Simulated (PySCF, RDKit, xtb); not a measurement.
# CHNaSi: from the formula to a structure, part 2 of 3

Task: start from the formula CHNaSi, draw up candidate structures, narrow them down in stages, and characterise the one that lies lowest at 298.15 K.

xtb, the unnamed code and PySCF; isolated molecules. The steps go on from the part before.

## Step 7: Harmonic analysis of the finalists

The lowest few go on as finalists. In this search the thermal terms come from GFN2-xTB at its own nearest minimum. The first, c256:

start.xyz

```xyz
4
c256
C      0.195932     0.514292     0.141724
Na     0.697847    -1.487015    -1.037605
Si    -0.493673     1.128884    -1.242957
H      0.574786     0.355620     1.154544
```

Started as:

```sh
$ xtb start.xyz --gfn 2 --ohess tight
```

The program printed, shortened:

```text
[...]
         ::                     SUMMARY                     ::
         :::::::::::::::::::::::::::::::::::::::::::::::::::::
         :: total energy              -4.458974041167 Eh    ::
         :: gradient norm              0.000041385849 Eh/a0 ::
         :: HOMO-LUMO gap              1.435648482087 eV    ::
         ::.................................................::
         :: SCC energy                -4.525348230153 Eh    ::
         :: -> isotropic ES            0.034458477041 Eh    ::
         :: -> anisotropic ES          0.011014071181 Eh    ::
         :: -> anisotropic XC         -0.005023692826 Eh    ::
         :: -> dispersion             -0.001630008374 Eh    ::
         :: repulsion energy           0.066374188985 Eh    ::
         :: add. restraining           0.000000000000 Eh    ::
         :: total charge               0.000000000000 e     ::
         :::::::::::::::::::::::::::::::::::::::::::::::::::::
[...]
          | TOTAL ENERGY               -4.458974041151 Eh   |
          | TOTAL ENTHALPY             -4.440906816421 Eh   |
          | TOTAL FREE ENERGY          -4.473348872795 Eh   |
          | GRADIENT NORM               0.000041324807 Eh/α |
[...]
```

## Step 8: Zero-point energy and free-energy terms

As xtb prints them, at 298.15 K, with its own treatment of low modes:

```tsv
label	SMILES	spin	lowest mode (cm⁻¹)	zero-point (kcal/mol)	G − E (kcal/mol)
c256	[CH]1[Na][Si]1 ‡	singlet	182	7.9	-9.0
c073a	[CH]1[Na][Si]1 ‡	triplet	124	7.4	-9.8
```

‡ marks the bonded skeleton alone, with all bonds drawn single: no Lewis structure was assigned that passes a check against the bond lengths.

## Step 9: Last filter: a higher level

Each finalist gets a single point at CCSD(T)/def2-TZVPP.

c256, CCSD(T)/def2-TZVPP:

geometry.xyz

```xyz
4

C      0.195932     0.514292     0.141724
Na     0.697847    -1.487015    -1.037605
Si    -0.493673     1.128884    -1.242957
H      0.574786     0.355620     1.154544
```

job.py

```python
from pyscf import gto, scf, cc

system = gto.M(
    atom='geometry.xyz',
    max_memory=3720,
    basis='def2-tzvpp',
    verbose=3,
)

mf = scf.RHF(system)
mf.max_cycle = 100
mf.conv_tol = 1e-09
mf.kernel()
if not mf.converged:
    mf = mf.newton().run(mf.mo_coeff, mf.mo_occ)

mycc = cc.CCSD(mf, frozen=7)
mycc.kernel()
e_t = mycc.ccsd_t()
e_tot = mycc.e_tot + e_t
print('E(%s) = %.9f' % ('CCSD(T)', e_tot))
```

Started as:

```sh
$ OMP_NUM_THREADS=2 python job.py
```

The program printed:

```text
converged SCF energy = -489.174505419293
E(CCSD) = -489.6404407153739  E_corr = -0.4659352960805423
CCSD(T) correction = -0.0225842259043203
E(CCSD(T)) = -489.663024941
```

It took 38 s on 2 threads of Arm Neoverse V2, shared host; peak memory 1 GiB.

## Step 10: c073a at CCSD(T)/def2-TZVPP

calc.py

```python
from pyscf import gto, cc

mol = gto.M(
    atom='''
C   -0.075778  -1.195719   2.948991
Na  -1.823988  -1.990518   4.286811
Si  -0.820305  -2.232730   1.684060
H    0.832392  -0.608550   2.710949
''',
    spin=2,
    max_memory=3720,
    basis='def2-tzvpp',
    verbose=3,
)

mf = mol.UHF()
mf.conv_tol = 1e-09
mf.max_cycle = 100
mf.kernel()
if not mf.converged:
    mf = mf.newton().run(mf.mo_coeff, mf.mo_occ)
for _ in range(3):
    mo, _, stable, _ = mf.stability(return_status=True)
    if stable:
        break
    mf.kernel(mf.make_rdm1(mo, mf.mo_occ))

mycc = cc.CCSD(mf, frozen=7)
mycc.kernel()
e_t = mycc.ccsd_t()
e_tot = mycc.e_tot + e_t
print('Final energy', e_tot)
```

Started as:

```sh
$ OMP_NUM_THREADS=2 python calc.py
```

The program printed:

```text
WARN: HOMO -0.0522708162787175 >= LUMO -0.206824343990184

converged SCF energy = -489.1249746886  <S^2> = 2.0416671  2S+1 = 3.0276506
<class 'pyscf.scf.uhf.UHF'> wavefunction has an internal instability
converged SCF energy = -489.125582015729  <S^2> = 2.0563394  2S+1 = 3.0373274
<class 'pyscf.scf.uhf.UHF'> wavefunction is stable in the internal stability analysis
E(UCCSD) = -489.5557216379572  E_corr = -0.4301396222283884
UCCSD(T) correction = -0.0167478111011531
Final energy -489.5724694490583
```

Run time: 5.1 min. Hardware: 2 threads of Arm Neoverse V2, shared host; peak memory 7 GiB.

## Step 11: The ranking

Energies in kcal/mol from c256; G adds the thermal terms to the CCSD(T)/def2-TZVPP energy. The columns left of the relaxed level are at the tight-binding geometries.

```tsv
label	SMILES	spin	HF/STO-3G	r2SCAN-D4/def2-SVP	B3LYP-D4/def2-SVP	HF/def2-TZVPP	MP2/def2-TZVPP	CCSD(T)/def2-TZVPP	G	share at equilibrium	T1
c256	[CH]1[Na][Si]1 ‡	singlet	0.0	0.0	0.0	0.0	0.0	0.0	0.0	100.0 %	0.014
c073a	[CH]1[Na][Si]1 ‡	triplet	35.3	44.0	54.0	30.7	65.2	56.8	56.0	< 0.1 %	0.052
```

‡ marks the bonded skeleton alone, with all bonds drawn single: no Lewis structure was assigned that passes a check against the bond lengths.

Lowest found: c256, `[CH]1[Na][Si]1` ‡, a singlet. Bond lengths: C1–Na2 2.377 Å, C1–Si3 1.665 Å, Na2–Si3 2.882 Å, C1–H4 1.093 Å. Angles: C1–Na2–Si3 35.3°, Na2–C1–Si3 89.2°, C1–Si3–Na2 55.5°, Na2–C1–H4 105.3°, Si3–C1–H4 165.5°.

```xyz
4

C     0.1959    0.5143    0.1417
Na    0.6978   -1.4870   -1.0376
Si   -0.4937    1.1289   -1.2430
H     0.5748    0.3556    1.1545
```

‡ marks the bonded skeleton alone, with all bonds drawn single: no Lewis structure was assigned that passes a check against the bond lengths.

## Step 12: Density, orbitals and dipole (PBE0/def2-TZVPD)

job.py

```python
import pyscf.grad
from pyscf import gto, dft

mol = gto.M(
    atom='''
C      0.195932     0.514292     0.141724
Na     0.697847    -1.487015    -1.037605
Si    -0.493673     1.128884    -1.242957
H      0.574786     0.355620     1.154544
''',
    basis='def2-tzvpd',
    verbose=3,
    charge=0,
    max_memory=3720,
)

mf = dft.RKS(mol, xc='pbe0')
mf = mf.density_fit(auxbasis='def2-universal-jkfit')
mf.max_cycle = 100
mf.conv_tol = 1e-09
mf.grids.level = 3
mf.kernel()
if not mf.converged:
    mf = mf.newton().run(mf.mo_coeff, mf.mo_occ)

etot = mf.e_tot
print('E(%s) = %.9f' % ('PBE0', etot))
grad = mf.Gradients().kernel()
dip = mf.dip_moment()
pop, q = mf.mulliken_pop()
```

Started as:

```sh
$ OMP_NUM_THREADS=2 python job.py
```

The program printed:

```text
converged SCF energy = -490.168428801486
E(PBE0) = -490.168428801
--------------- DFRKS gradients ---------------
         x                y                z
0 C     0.0026306584    -0.0036663266     0.0033846433
1 Na     0.0005464587    -0.0013417046    -0.0001056131
2 Si    -0.0050841249     0.0053652161    -0.0090099246
3 H     0.0019238619    -0.0003689872     0.0057607350
----------------------------------------------
Dipole moment(X, Y, Z, Debye):  2.60295, -6.85085, -1.15028
 ** Mulliken pop  **
pop of  0 C 1s            0.85631
pop of  0 C 2s            1.11543
pop of  0 C 3s            0.55619
pop of  0 C 4s            0.62433
pop of  0 C 5s            0.28453
pop of  0 C 6s           -0.03684
pop of  0 C 2px           0.36996
pop of  0 C 2py           0.35034
pop of  0 C 2pz           0.44549
pop of  0 C 3px           0.44099
pop of  0 C 3py           0.42653
pop of  0 C 3pz           0.40517
pop of  0 C 4px           0.25590
pop of  0 C 4py           0.34099
pop of  0 C 4pz           0.12565
pop of  0 C 3dxy          0.00018
pop of  0 C 3dyz          0.00066
pop of  0 C 3dz^2         0.00183
pop of  0 C 3dxz          0.00121
pop of  0 C 3dx2-y2       0.00014
pop of  0 C 4dxy         -0.00003
pop of  0 C 4dyz          0.00289
pop of  0 C 4dz^2         0.00262
pop of  0 C 4dxz          0.00334
pop of  0 C 4dx2-y2      -0.00024
pop of  0 C 5dxy         -0.00028
pop of  0 C 5dyz          0.01903
pop of  0 C 5dz^2        -0.00400
pop of  0 C 5dxz          0.00476
pop of  0 C 5dx2-y2      -0.00388
pop of  0 C 4f-3          0.00010
pop of  0 C 4f-2          0.00037
pop of  0 C 4f-1          0.00047
pop of  0 C 4f+0          0.00107
pop of  0 C 4f+1          0.00106
pop of  0 C 4f+2          0.00041
pop of  0 C 4f+3          0.00008
pop of  1 Na 1s           2.00043
pop of  1 Na 2s           0.66206
pop of  1 Na 3s           1.32789
pop of  1 Na 4s           0.17499
pop of  1 Na 5s           0.01872
pop of  1 Na 2px          1.68712
pop of  1 Na 2py          1.69145
pop of  1 Na 2pz          1.68607
pop of  1 Na 3px          0.30486
pop of  1 Na 3py          0.30144
pop of  1 Na 3pz          0.30527
pop of  1 Na 4px          0.01451
pop of  1 Na 4py          0.00529
pop of  1 Na 4pz          0.00021
pop of  1 Na 5px          0.03939
pop of  1 Na 5py          0.02472
pop of  1 Na 5pz          0.01559
pop of  1 Na 6px          0.00315
pop of  1 Na 6py          0.00302
pop of  1 Na 6pz          0.00105
pop of  1 Na 3dxy         0.00003
pop of  1 Na 3dyz         0.00003
pop of  1 Na 3dz^2        0.00001
pop of  1 Na 3dxz         0.00001
pop of  1 Na 3dx2-y2      0.00004
pop of  1 Na 4dxy         0.00171
pop of  1 Na 4dyz         0.00143
pop of  1 Na 4dz^2        0.00059
pop of  1 Na 4dxz         0.00038
pop of  1 Na 4dx2-y2      0.00211
pop of  1 Na 5dxy         0.01296
pop of  1 Na 5dyz         0.00387
pop of  1 Na 5dz^2        0.00120
pop of  1 Na 5dxz         0.00348
pop of  1 Na 5dx2-y2      0.01026
pop of  2 Si 1s           2.00481
pop of  2 Si 2s           0.57724
pop of  2 Si 3s           1.38808
pop of  2 Si 4s           1.00984
pop of  2 Si 5s           0.86672
pop of  2 Si 6s           0.08921
pop of  2 Si 2px          1.37049
pop of  2 Si 2py          1.36734
pop of  2 Si 2pz          1.38110
pop of  2 Si 3px          0.56664
pop of  2 Si 3py          0.56832
pop of  2 Si 3pz          0.55928
pop of  2 Si 4px          0.16242
pop of  2 Si 4py          0.14918
pop of  2 Si 4pz          0.20999
pop of  2 Si 5px          0.39722
pop of  2 Si 5py          0.33954
pop of  2 Si 5pz          0.53939
pop of  2 Si 6px          0.25340
pop of  2 Si 6py          0.17528
pop of  2 Si 6pz          0.20677
pop of  2 Si 3dxy         0.00705
pop of  2 Si 3dyz         0.01783
pop of  2 Si 3dz^2        0.02228
pop of  2 Si 3dxz         0.01992
pop of  2 Si 3dx2-y2      0.00650
pop of  2 Si 4dxy         0.00976
pop of  2 Si 4dyz         0.01759
pop of  2 Si 4dz^2        0.02577
pop of  2 Si 4dxz         0.01968
pop of  2 Si 4dx2-y2      0.01490
pop of  2 Si 5dxy        -0.00050
pop of  2 Si 5dyz         0.00543
pop of  2 Si 5dz^2        0.00050
pop of  2 Si 5dxz         0.00395
pop of  2 Si 5dx2-y2      0.00059
pop of  2 Si 4f-3         0.00094
pop of  2 Si 4f-2         0.00257
pop of  2 Si 4f-1         0.00287
pop of  2 Si 4f+0         0.00368
pop of  2 Si 4f+1         0.00353
pop of  2 Si 4f+2         0.00316
pop of  2 Si 4f+3         0.00088
pop of  3 H 1s            0.25785
pop of  3 H 2s            0.46518
pop of  3 H 3s           -0.04072
pop of  3 H 2px           0.00633
pop of  3 H 2py           0.00531
pop of  3 H 2pz           0.01245
pop of  3 H 3px           0.01601
pop of  3 H 3py           0.02658
pop of  3 H 3pz          -0.01821
 ** Mulliken atomic charges  **
charge of    0C =     -0.59276
charge of    1Na =      0.69465
charge of    2Si =     -0.37112
charge of    3H =      0.26923
```

Wall time 6 s (2 threads of Arm Neoverse V2, shared host); peak memory 1 GiB.

## Step 13: Electronic excitations (TD-CAM-B3LYP/def2-SVPD)

An in-house driver calls PySCF's response routines at TD-CAM-B3LYP/def2-SVPD; it has no typed input.

The program printed:

```text
coarse grid: 4960 points
cycle   1  E = -490.0654478860  dE =  5.396e-02  |g| = 5.245e-01  |ddm| = 2.142e+00
cycle   2  E = -489.8721159122  dE =  1.933e-01  |g| = 8.861e-01  |ddm| = 1.491e+00
cycle   3  E = -490.1507277023  dE = -2.786e-01  |g| = 7.696e-02  |ddm| = 9.702e-01
cycle   4  E = -490.1528794879  dE = -2.152e-03  |g| = 2.301e-02  |ddm| = 1.514e-01
cycle   5  E = -490.1530950743  dE = -2.156e-04  |g| = 2.421e-03  |ddm| = 4.848e-02
cycle   6  E = -490.1530995205  dE = -4.446e-06  |g| = 4.971e-04  |ddm| = 8.038e-03
final grid: 39824 points
cycle   7  E = -490.2100867443  dE = -4.326e-06  |g| = 1.129e-03  |ddm| = 1.674e-02
cycle   8  E = -490.2100861678  dE =  5.765e-07  |g| = 1.822e-03  |ddm| = 3.312e-03
cycle   9  E = -490.2100871750  dE = -1.007e-06  |g| = 1.841e-04  |ddm| = 1.811e-03
cycle  10  E = -490.2100871924  dE = -1.747e-08  |g| = 5.865e-05  |ddm| = 3.361e-04
cycle  11  E = -490.2100871963  dE = -3.818e-09  |g| = 1.701e-05  |ddm| = 1.626e-04
cycle  12  E = -490.2100871970  dE = -7.316e-10  |g| = 5.130e-06  |ddm| = 7.938e-05
converged SCF energy = -490.2100871970

Static polarisability (au): isotropic 71.390, principal 57.879 69.291 86.999

Singlet excitations
state   eV       nm        f      main configurations
  1   2.8207    439.6   0.01376   H->L 0.83
  2   3.1645    391.8   0.00496   H->L+1 0.54, H->L+4 0.30, H->L 0.12
  3   3.6120    343.3   0.14744   H-1->L 0.86
  4   3.8951    318.3   0.02739   H-1->L+1 0.40, H->L+5 0.30, H-1->L+4 0.17
  5   4.3969    282.0   0.00477   H-1->L+5 0.80, H-1->L+2 0.15
  6   4.5410    273.0   0.01068   H-2->L 0.86
  7   4.7869    259.0   0.08996   H->L+2 0.80
  8   4.8265    256.9   0.00662   H->L+4 0.38, H->L+1 0.32, H->L+3 0.21

Triplet excitations (Tamm-Dancoff, eV): 2.6281 2.8015 2.9561
```

It took 2.2 s on 2 threads of Arm Neoverse V2, shared host; peak memory 0.24 GiB.

The roots found:

```tsv
excited state	energy (eV)	strength
1	2.821	0.0138
2	3.164	0.0050
3	3.612	0.1474
4	3.895	0.0274
5	4.397	0.0048
6	4.541	0.0107
7	4.787	0.0900
8	4.827	0.0066
```

## Step 14: NMR shieldings (GIAO PBE0/pcSseg-1)

An in-house driver calls PySCF's response routines at GIAO PBE0/pcSseg-1; it has no typed input.

The program printed:

```text
coarse grid: 4960 points
cycle   1  E = -489.9830471052  dE =  1.300e-01  |g| = 6.228e-01  |ddm| = 1.878e+00
cycle   2  E = -489.3555941085  dE =  6.275e-01  |g| = 1.314e+00  |ddm| = 1.805e+00
cycle   3  E = -490.0905720120  dE = -7.350e-01  |g| = 1.960e-01  |ddm| = 1.564e+00
cycle   4  E = -490.1046621546  dE = -1.409e-02  |g| = 6.794e-02  |ddm| = 3.244e-01
cycle   5  E = -490.1062630788  dE = -1.601e-03  |g| = 7.815e-03  |ddm| = 1.037e-01
cycle   6  E = -490.1062834077  dE = -2.033e-05  |g| = 1.234e-03  |ddm| = 9.908e-03
cycle   7  E = -490.1062838769  dE = -4.693e-07  |g| = 4.673e-04  |ddm| = 2.474e-03
final grid: 39824 points
cycle   8  E = -490.1244033046  dE = -5.677e-06  |g| = 4.051e-03  |ddm| = 8.601e-03
cycle   9  E = -490.1243903183  dE =  1.299e-05  |g| = 7.359e-03  |ddm| = 7.996e-03
cycle  10  E = -490.1244051898  dE = -1.487e-05  |g| = 2.165e-03  |ddm| = 7.255e-03
cycle  11  E = -490.1244066849  dE = -1.495e-06  |g| = 1.061e-04  |ddm| = 2.121e-03
cycle  12  E = -490.1244066889  dE = -4.040e-09  |g| = 3.128e-05  |ddm| = 1.998e-04
cycle  13  E = -490.1244066892  dE = -2.979e-10  |g| = 8.464e-06  |ddm| = 4.428e-05
converged SCF energy = -490.1244066892

GIAO shielding tensors (ppm)
atom      isotropic    diamagn.    paramagn.     s11        s22        s33       span
  0 C       41.946     263.057    -221.110    -85.492    -74.263    285.594    371.086
  1 Na     557.176     630.265     -73.089    510.969    535.293    625.266    114.296
  2 Si     346.805     882.125    -535.320     62.707    109.255    868.452    805.746
  3 H       29.166      31.436      -2.269     21.174     22.395     43.930     22.757
```

Run time: 1.6 s. Hardware: 2 threads of Arm Neoverse V2, shared host; peak memory 0.22 GiB.

Isotropic shieldings (absolute, not shifts):

```tsv
atoms	shielding (ppm)
C1	41.9
Na2	557.2
Si3	346.8
H4	29.17
```

## Step 15: The cation at the same geometry (PBE0/def2-TZVPD)

input.xyz

```xyz
4
CHNaSi
C      0.195932     0.514292     0.141724
Na     0.697847    -1.487015    -1.037605
Si    -0.493673     1.128884    -1.242957
H      0.574786     0.355620     1.154544
```

run.py

```python
from pyscf import gto, dft

system = gto.M(
    atom='input.xyz',
    verbose=3,
    max_memory=3720,
    basis='def2-tzvpd',
    spin=1,
    charge=1,
)

myscf = dft.UKS(system, xc='pbe0')
myscf = myscf.density_fit(auxbasis='def2-universal-jkfit')
myscf.grids.level = 3
myscf.conv_tol = 1e-09
myscf.max_cycle = 100
myscf.kernel()
if not myscf.converged:
    myscf = myscf.newton().run(myscf.mo_coeff, myscf.mo_occ)
for _ in range(3):
    mo, _, stable, _ = myscf.stability(return_status=True)
    if stable:
        break
    myscf.kernel(myscf.make_rdm1(mo, myscf.mo_occ))

e_tot = myscf.e_tot
print('E(%s) = %.9f' % ('PBE0', e_tot))
```

Started as:

```sh
$ OMP_NUM_THREADS=2 python run.py
```

The program printed:

```text
WARN: HOMO -0.279515889607237 >= LUMO -0.279515889607236

converged SCF energy = -489.904632461823  <S^2> = 0.75609664  2S+1 = 2.0060874
<class 'pyscf.df.df_jk.DFUKS'> wavefunction is stable in the internal stability analysis
E(PBE0) = -489.904632462
```

Wall time 53 s (2 threads of Arm Neoverse V2, shared host); peak memory 0.5 GiB.

## Step 16: The anion at the same geometry (PBE0/def2-TZVPD)

job.py

```python
from pyscf import gto, dft

mol = gto.Mole()
mol.atom = '''
C      0.195932     0.514292     0.141724
Na     0.697847    -1.487015    -1.037605
Si    -0.493673     1.128884    -1.242957
H      0.574786     0.355620     1.154544
'''
mol.charge = -1
mol.spin = 1
mol.basis = 'def2-tzvpd'
mol.max_memory = 3720
mol.verbose = 3
mol.build()

calc0 = dft.UKS(mol, xc='pbe0')
calc0 = calc0.density_fit(auxbasis='def2-universal-jkfit')
calc0.grids.level = 3
calc0.conv_tol = 1e-09
calc0.max_cycle = 100
calc0.kernel()
if not calc0.converged:
    calc0 = calc0.newton().run(calc0.mo_coeff, calc0.mo_occ)
for _ in range(3):
    mo, _, stable, _ = calc0.stability(return_status=True)
    if stable:
        break
    calc0.kernel(calc0.make_rdm1(mo, calc0.mo_occ))

energy = calc0.e_tot
print('E(%s) = %.9f' % ('PBE0', energy))
```

Started as:

```sh
$ OMP_NUM_THREADS=2 python job.py
```

The program printed:

```text
WARN: HOMO -0.0948884344638175 >= LUMO -0.0948884344638172

converged SCF energy = -490.191778339002  <S^2> = 0.75073144  2S+1 = 2.0007313
<class 'pyscf.df.df_jk.DFUKS'> wavefunction is stable in the internal stability analysis
E(PBE0) = -490.191778339
```

Run time: 49 s. Hardware: 2 threads of Arm Neoverse V2, shared host; peak memory 0.5 GiB.

## Step 17: The triplet at the same geometry (PBE0/def2-TZVPD)

mol.xyz

```xyz
4

C      0.195932     0.514292     0.141724
Na     0.697847    -1.487015    -1.037605
Si    -0.493673     1.128884    -1.242957
H      0.574786     0.355620     1.154544
```

input.py

```python
from pyscf import gto, dft

mol = gto.M(
    atom='mol.xyz',
    basis='def2-tzvpd',
    spin=2,
    verbose=3,
    max_memory=3720,
)

myscf = dft.UKS(mol)
myscf.xc = 'pbe0'
myscf = myscf.density_fit(auxbasis='def2-universal-jkfit')
myscf.grids.level = 3
myscf.max_cycle = 100
myscf.conv_tol = 1e-09
myscf.kernel()
if not myscf.converged:
    myscf = myscf.newton().run(myscf.mo_coeff, myscf.mo_occ)
for _ in range(3):
    mo, _, stable, _ = myscf.stability(return_status=True)
    if stable:
        break
    myscf.kernel(myscf.make_rdm1(mo, myscf.mo_occ))

energy = myscf.e_tot
print('E = %.10f Eh' % energy)
```

Started as:

```sh
$ OMP_NUM_THREADS=2 python input.py
```

The program printed:

```text
WARN: HOMO -0.0948884344638175 >= LUMO -0.279515889607236

WARN: HOMO -0.0693116276511722 >= LUMO -0.0706102447978232

WARN: HOMO -0.104701932256415 >= LUMO -0.152338295051006

WARN: HOMO -0.107625597615883 >= LUMO -0.141274843433283

WARN: HOMO -0.107270726002248 >= LUMO -0.137489082492564

WARN: HOMO -0.108554412525685 >= LUMO -0.1399000061901

WARN: HOMO -0.109055570216352 >= LUMO -0.141302158511145

WARN: HOMO -0.10920625997182 >= LUMO -0.142018081557104

WARN: HOMO -0.109343440743928 >= LUMO -0.142373945011382

WARN: HOMO -0.109423094495938 >= LUMO -0.142655669148802

WARN: HOMO -0.109477875742535 >= LUMO -0.142804400690974

WARN: HOMO -0.10950295982596 >= LUMO -0.142881073882261

WARN: HOMO -0.109506943599367 >= LUMO -0.142895122877924

WARN: HOMO -0.109511296850606 >= LUMO -0.142908838332435

WARN: HOMO -0.109510259658848 >= LUMO -0.142906842522567

converged SCF energy = -490.072872164674  <S^2> = 2.0098933  2S+1 = 3.0065883
<class 'pyscf.df.df_jk.DFUKS'> wavefunction has an internal instability

WARN: HOMO -0.108309920818556 >= LUMO -0.115551182253281

WARN: HOMO -0.123001713551684 >= LUMO -0.146520398212601

WARN: HOMO -0.114247856963893 >= LUMO -0.131152389913105

WARN: HOMO -0.113526628871785 >= LUMO -0.128849855691534

WARN: HOMO -0.113943942356087 >= LUMO -0.130268437897165

WARN: HOMO -0.113774136070759 >= LUMO -0.131214275249178

WARN: HOMO -0.113227955964998 >= LUMO -0.13176029153902

WARN: HOMO -0.112899699910468 >= LUMO -0.131747486296479

WARN: HOMO -0.112831213925496 >= LUMO -0.131886703541728

WARN: HOMO -0.112819344704587 >= LUMO -0.131989617575957

WARN: HOMO -0.112722933697075 >= LUMO -0.131979174593997

WARN: HOMO -0.112625748912158 >= LUMO -0.132021915137319

WARN: HOMO -0.112602998117058 >= LUMO -0.132081654748653

WARN: HOMO -0.112590094735722 >= LUMO -0.132117796970586

WARN: HOMO -0.112585601266399 >= LUMO -0.132125011934821

WARN: HOMO -0.112584540061615 >= LUMO -0.132123903384649

WARN: HOMO -0.112585079105912 >= LUMO -0.132124237149231

WARN: HOMO -0.112584388474051 >= LUMO -0.132122350090821

WARN: HOMO -0.112584295462014 >= LUMO -0.132121474853168

converged SCF energy = -490.074483832978  <S^2> = 2.0121777  2S+1 = 3.0081075
<class 'pyscf.df.df_jk.DFUKS'> wavefunction is stable in the internal stability analysis
E = -490.0744838330 Eh
```

It took 87 s on 2 threads of Arm Neoverse V2, shared host; peak memory 0.51 GiB.

(Continued in part 3 of 3.)
